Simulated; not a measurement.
Input (PBE-QIDH/def2-TZVPD):

Input:
```yaml
crystal:
  periodic: [false, false, false]
  atoms:
    - {symbol: Al, position_ang: [0.08830293, 0.05630075, 0.00075444]}
    - {symbol: F, position_ang: [-1.33568991, -0.85161768, -0.01141179]}
    - {symbol: F, position_ang: [-0.12697174, 1.54065567, -0.66130369]}
    - {symbol: F, position_ang: [1.33511297, -0.77036129, 0.67162574]}
basis:
  gaussian:
    orbitals: def2-TZVPD
hamiltonian:
  xc: {name: PBE-QIDH}
total_charge: 1
magnetization: {spin_polarized: true, initial_magnetization: 1}
correlation: {electrons: outside_noble_gas}
```

End of the output:

```
integrals: 0.22 GiB planned
1043 factors; integrals over basis functions are off by at most 1.3e-3 eV
mean field: 0.90 GiB planned
mean field evaluation 1: about -14713.8221 eV, gradient 4.8e1 eV
mean field evaluation 2: about -14713.8959 eV, gradient 4.8e1 eV
mean field evaluation 4: about -14720.1211 eV, gradient 9.8e0 eV
mean field evaluation 8: about -14720.8281 eV, gradient 5.6e-1 eV
mean field evaluation 16: about -14720.8741 eV, gradient 1.1e-2 eV
mean field evaluation 32: about -14720.8688 eV, gradient 9.4e-2 eV
mean field -14720.87410154 eV, -540.9821450647 hartree, gradient 4.3e-6 eV, S^2 0.753876; 4 other end points of the search recorded, 0 dependent functions left out
8 core orbitals not correlated
reference -14720.87411613 eV, -540.9821456011 hartree; 12, 11 occupied and 143, 144 virtual orbitals, 1043 factors
second order -22.99959685 eV of doubles, -0.00000000 eV of singles
Total energy: -14728.54064842 eV, -541.2638854659 hartree
```
